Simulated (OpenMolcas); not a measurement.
**A workflow on HS (SMILES [SH])**

Aim: the energy (UHF/pcseg-0), then a single-point energy (CASSCF(3,3)/pcseg-0), then a single-point energy (CASPT2(3,3)/pcseg-0), then the energy (SC-NEVPT2(3,3)/pcseg-0), then a single-point energy (MRCI(3,3)/pcseg-0) of HS. 

The results are computed with OpenMolcas 26.06.

2 further runs of the same task are left out: 1 that didn't finish, 1 set aside as unsound or not needed.

### Step 1. Starting point

HS: 2 atoms, total charge 0, spin state doublet. As SMILES, `[SH]`. The S1–H2 distance was set to 3.364 Å, away from the relaxed value.

### Step 2. The energy at UHF/pcseg-0 (run 1)

Input file step1.inp:

```
&GATEWAY
BasLib
$CurrDir
Coord
2
angstrom
S        2.298235      -0.751238       1.181837
H       -0.574560       0.187810      -0.295460
Basis
pcseg-0
Group
NoSym
&SEWARD
&SCF
UHF
Spin
2
Scramble
0.25
PrOrbitals
1 1
```

The basis set pcseg-0 is read from a file made from the Basis Set Exchange's data (not shown).

Started as:

```bash
$ export MOLCAS_MEM=1860
$ pymolcas step1.inp > step1.log
```

Log:

```text
--- Start Module: gateway ---
[...]
--- Stop Module: gateway /rc=_RC_ALL_IS_WELL_ ---
--- Start Module: seward ---
[...]
      Basis functions           15
--- Stop Module: seward /rc=_RC_ALL_IS_WELL_ ---
--- Start Module: scf ---
[...]
       Convergence after  14 Iterations
[...]
::    Total SCF energy                               -397.5052342295
[...]
      Total spin, S                                     0.9112083001
[...]
      Total electronic charge=   17.000000
      Total            charge=   -0.000000
[...]
      Dipole Moment (debye):
      Origin of the operator (angstrom)=    2.2104   -0.7225    1.1367
                   X=  9.5714E-03               Y= -3.1288E-03               Z=  4.9216E-03           Total=  1.1208E-02
      Quadrupole Moment (debye*angstrom):
[...]
--- Stop Module: scf /rc=_RC_ALL_IS_WELL_ ---
[...]
```

It took 1.4 s on 1 thread of AMD EPYC 9R45 (Zen 5), shared host; peak memory 0.37 GiB.

### Step 3. A single-point energy at CASSCF(3,3)/pcseg-0 (run 2)

Input file step2.inp:

```
* HS CASSCF

&GATEWAY
 BasLib=$CurrDir
 Coord
 2
 angstrom
 S        2.298235      -0.751238       1.181837
 H       -0.574560       0.187810      -0.295460
 Basis=pcseg-0
 Group=NoSym

&SEWARD

&RASSCF
 FileOrb=$CurrDir/step1.UnaOrb
 Spin=2
 Nactel=3 0 0
 Inactive=7
 Ras2=3
 OrbListing=Nothing
```

The basis set pcseg-0 is read from a file made from the Basis Set Exchange's data (not shown).

Started as:

```bash
$ export MOLCAS_MEM=1860
$ pymolcas step2.inp > step2.log
```

Log:

```text
--- Start Module: gateway ---
[...]
--- Stop Module: gateway /rc=_RC_ALL_IS_WELL_ ---
--- Start Module: seward ---
[...]
      Basis functions           15
--- Stop Module: seward /rc=_RC_ALL_IS_WELL_ ---
--- Start Module: rasscf ---
[...]
      Number of active orbitals                  3
[...]
      Spin quantum number                      0.5
[...]
      Active orbitals                            3
[...]
      Number of CSFs                             8
[...]
      Number of root(s) required                 1
[...]
      Convergence after  6 iterations
[...]
      printout of CI-coefficients larger than  0.05 for root  1
      energy=    -397.505738
      conf/sym  111     Coeff  Weight
             1  2u0  -0.67652 0.45768
             4  udu  -0.41472 0.17199
             6  uud  -0.23944 0.05733
             8  0u2  -0.55946 0.31299
      Natural orbitals and occupation numbers for root  1
      sym 1:   1.144693   1.000000   0.855307
      ************************************************************************************************************************
      *                                                    Final results                                                     *
[...]
::    RASSCF root number  1 Total energy:   -397.50573786
[...]
      Total electronic charge=   17.000000
      Total            charge=   -0.000000
[...]
      Dipole Moment (debye):
      Origin of the operator (angstrom)=    2.2104   -0.7225    1.1367
                   X=  1.2253E-02               Y= -4.0038E-03               Z=  6.2991E-03           Total=  1.4348E-02
      Quadrupole Moment (debye*angstrom):
[...]
--- Stop Module: rasscf /rc=_RC_ALL_IS_WELL_ ---
[...]
```

Run time: 1.4 s. Hardware: 1 thread of AMD EPYC 9R45 (Zen 5), shared host; peak memory 0.37 GiB.

### Step 4. The energy at CASPT2(3,3)/pcseg-0 (run 3)

Input file step3.input:

```
* HS CASPT2

&gateway
 baslib=$CurrDir
 coord
 2
 angstrom
 S        2.298235      -0.751238       1.181837
 H       -0.574560       0.187810      -0.295460
 basis=pcseg-0
 group=NoSym

&seward

&rasscf
 fileorb=$CurrDir/step2.RasOrb
 spin=2
 nactel=3 0 0
 inactive=7
 ras2=3
 orblisting=Nothing

&caspt2
 imaginary=0.1
 frozen=5
```

The basis set pcseg-0 is read from a file made from the Basis Set Exchange's data (not shown).

Started as:

```bash
$ export MOLCAS_MEM=1860
$ pymolcas step3.input > step3.log
```

Log:

```text
--- Start Module: gateway ---
[...]
--- Stop Module: gateway /rc=_RC_ALL_IS_WELL_ ---
[...]
      Basis functions           15
[...]
--- Start Module: rasscf ---
[...]
      Number of active orbitals                  3
[...]
      Spin quantum number                      0.5
[...]
      Active orbitals                            3
[...]
      Number of CSFs                             8
[...]
      Number of root(s) required                 1
[...]
      Convergence after  4 iterations
[...]
      printout of CI-coefficients larger than  0.05 for root  1
      energy=    -397.505738
      conf/sym  111     Coeff  Weight
             1  2u0  -0.67652 0.45768
             4  udu  -0.41472 0.17199
             6  uud  -0.23944 0.05733
             8  0u2  -0.55946 0.31299
      Natural orbitals and occupation numbers for root  1
      sym 1:   1.144693   1.000000   0.855307
      ************************************************************************************************************************
      *                                                    Final results                                                     *
[...]
::    RASSCF root number  1 Total energy:   -397.50573786
[...]
      Total electronic charge=   17.000000
      Total            charge=   -0.000000
[...]
      Dipole Moment (debye):
      Origin of the operator (angstrom)=    2.2104   -0.7225    1.1367
                   X=  1.2252E-02               Y= -4.0048E-03               Z=  6.3002E-03           Total=  1.4347E-02
      Quadrupole Moment (debye*angstrom):
[...]
--- Stop Module: rasscf /rc=_RC_ALL_IS_WELL_ ---
--- Start Module: caspt2 ---
[...]
 ###    WARNING: User changed nr of frozen orbitals.                         ###
 ###############################################################################
[...]
      E2 (Variational):          -0.0212103220
      Total energy:            -397.5269481836
[...]
      Reference weight:           0.99248
[...]
::    CASPT2 Root  1     Total energy:   -397.52694818
[...]
--- Stop Module: caspt2 /rc=_RC_ALL_IS_WELL_ ---
[...]
```

It took 1.4 s on 1 thread of AMD EPYC 9R45 (Zen 5), shared host; peak memory 0.37 GiB.

### Step 5. A single-point energy at SC-NEVPT2(3,3)/pcseg-0 (run 4)

Input file step4.input:

```
>>> EXPORT MOLCAS_PRINT=2

&GATEWAY
  BasLib=$CurrDir
  Coord
  2
  angstrom
  S        2.298235      -0.751238       1.181837
  H       -0.574560       0.187810      -0.295460
  Basis=pcseg-0
  Group=NoSym

&SEWARD

&RASSCF
  FileOrb=$CurrDir/step2.RasOrb
  Spin=2
  Nactel=3 0 0
  Inactive=7
  Ras2=3
  OrbListing=Nothing

&CASPT2
  SC-NEVPT2
  Frozen=5
```

The basis set pcseg-0 is read from a file made from the Basis Set Exchange's data (not shown).

Started as:

```bash
$ export MOLCAS_MEM=1860
$ pymolcas step4.input > step4.log
```

Log:

```text
--- Start Module: gateway ---
[...]
--- Stop Module: gateway /rc=_RC_ALL_IS_WELL_ ---
[...]
      Basis functions           15
[...]
--- Start Module: rasscf ---
[...]
      Number of active orbitals                  3
[...]
      Spin quantum number                      0.5
[...]
      Active orbitals                            3
[...]
      Number of CSFs                             8
[...]
      Number of root(s) required                 1
[...]
      Convergence after  4 iterations
[...]
      printout of CI-coefficients larger than  0.05 for root  1
      energy=    -397.505738
      conf/sym  111     Coeff  Weight
             1  2u0  -0.67652 0.45768
             4  udu  -0.41472 0.17199
             6  uud  -0.23944 0.05733
             8  0u2  -0.55946 0.31299
      Natural orbitals and occupation numbers for root  1
      sym 1:   1.144693   1.000000   0.855307
      ************************************************************************************************************************
      *                                                    Final results                                                     *
[...]
::    RASSCF root number  1 Total energy:   -397.50573786
[...]
      Total electronic charge=   17.000000
      Total            charge=   -0.000000
[...]
      Dipole Moment (debye):
      Origin of the operator (angstrom)=    2.2104   -0.7225    1.1367
                   X=  1.2252E-02               Y= -4.0048E-03               Z=  6.3002E-03           Total=  1.4347E-02
      Quadrupole Moment (debye*angstrom):
[...]
--- Stop Module: rasscf /rc=_RC_ALL_IS_WELL_ ---
--- Start Module: caspt2 ---
[...]
 ###    WARNING: User changed nr of frozen orbitals.                         ###
 ###############################################################################
[...]
      E2 (Variational):          -0.0205325463
[...]
      E2 (Variational):          -0.0205279234
      Total energy:            -397.5262657850
[...]
      Reference weight:           0.99296
[...]
::    SC-NEVPT2 Root  1     Total energy:   -397.52626578
[...]
--- Stop Module: caspt2 /rc=_RC_ALL_IS_WELL_ ---
[...]
```

Run time: 1.4 s. Hardware: 1 thread of AMD EPYC 9R45 (Zen 5), shared host; peak memory 0.37 GiB.

### Step 6. A single-point energy at MRCI(3,3)/pcseg-0 (run 5)

Input file step5.input:

```
&GATEWAY
 BasLib
 $CurrDir
 Coord
 2
 angstrom
 S        2.298235      -0.751238       1.181837
 H       -0.574560       0.187810      -0.295460
 Basis
 pcseg-0
 Group
 NoSym

&SEWARD

&RASSCF
 FileOrb
 $CurrDir/step2.RasOrb
 Spin
 2
 Nactel
 3 0 0
 Inactive
 7
 Ras2
 3
 OrbListing
 Nothing

&MOTRA
 LumOrb
 Frozen
 5

&GUGA
 Electrons
 7
 Spin
 2
 Inactive
 2
 Active
 3
 CIAll
 1

&MRCI
 SDCI
```

The basis set pcseg-0 is read from a file made from the Basis Set Exchange's data (not shown).

Started as:

```bash
$ export MOLCAS_MEM=1860
$ pymolcas step5.input > step5.log
```

Log:

```text
--- Start Module: gateway ---
[...]
--- Stop Module: gateway /rc=_RC_ALL_IS_WELL_ ---
[...]
      Basis functions           15
[...]
      Number of active orbitals                  3
[...]
      Spin quantum number                      0.5
[...]
      Active orbitals                            3
[...]
      Number of CSFs                             8
[...]
      Number of root(s) required                 1
[...]
      Convergence after  4 iterations
[...]
      printout of CI-coefficients larger than  0.05 for root  1
      energy=    -397.505738
      conf/sym  111     Coeff  Weight
             1  2u0  -0.67652 0.45768
             4  udu  -0.41472 0.17199
             6  uud  -0.23944 0.05733
             8  0u2  -0.55946 0.31299
      Natural orbitals and occupation numbers for root  1
      sym 1:   1.144693   1.000000   0.855307
      ************************************************************************************************************************
      *                                                    Final results                                                     *
[...]
::    RASSCF root number  1 Total energy:   -397.50573786
[...]
      Dipole Moment (debye):
      Origin of the operator (angstrom)=    2.2104   -0.7225    1.1367
                   X=  1.2252E-02               Y= -4.0048E-03               Z=  6.3002E-03           Total=  1.4347E-02
      Quadrupole Moment (debye*angstrom):
[...]
      *** WARNING: Default frozen orbitals is overwritten by user input.
      *** Default values:   5
[...]
--- Start Module: guga ---
[...]
--- Stop Module: guga /rc=_RC_ALL_IS_WELL_ ---
--- Start Module: mrci ---
[...]
       (But an ACPF correction will be computed)
       USE THE DEFAULT ACPF G-VALUE GFAC=  0.28571428571428570
[...]
                      CI ENERGY:  -397.53149499
[...]
                ACPF CORRECTION:    -0.00020985
[...]
      Total electronic charge=   17.000000
      Total            charge=   -0.000000
[...]
     ACPF CORRECTION:     -0.00020985
[...]
  CI State   1     Total energy:   -397.53149499     QDav:     -0.00029475     QACPF:     -0.00020985
[...]
--- Stop Module: mrci /rc=_RC_ALL_IS_WELL_ ---
[...]
```

It took 1.5 s on 1 thread of AMD EPYC 9R45 (Zen 5), shared host; peak memory 0.37 GiB.

### Step 7. Outcome

| quantity | value |
| --- | --- |
| run 1, UHF/pcseg-0: total energy | -397.50523 Eh |
| run 1, UHF/pcseg-0: dipole moment | 0.01 D |
| run 1, UHF/pcseg-0: HOMO energy (highest over α and β) | -9.91 eV |
| run 1, UHF/pcseg-0: LUMO energy (lowest over α and β) | 0.68 eV |
| run 1, UHF/pcseg-0: ⟨S²⟩ | 1.742 |
| run 2, CASSCF(3,3)/pcseg-0: total energy | -397.50574 Eh |
| run 2, CASSCF(3,3)/pcseg-0: dipole moment (CASSCF density) | 0.01 D |
| run 3, CASPT2(3,3)/pcseg-0: total energy | -397.52695 Eh |
| run 3, CASPT2(3,3)/pcseg-0: dipole moment (CASSCF density) | 0.01 D |
| run 4, SC-NEVPT2(3,3)/pcseg-0: total energy | -397.52627 Eh |
| run 4, SC-NEVPT2(3,3)/pcseg-0: dipole moment (CASSCF density) | 0.01 D |
| run 5, MRCI(3,3)/pcseg-0: total energy | -397.53149 Eh |
| run 5, MRCI(3,3)/pcseg-0: dipole moment (CASSCF density) | 0.01 D |

**Reading.** ⟨S²⟩ (run 1, UHF/pcseg-0) is 1.74 where a pure doublet has 0.75: the reference is spin-contaminated.
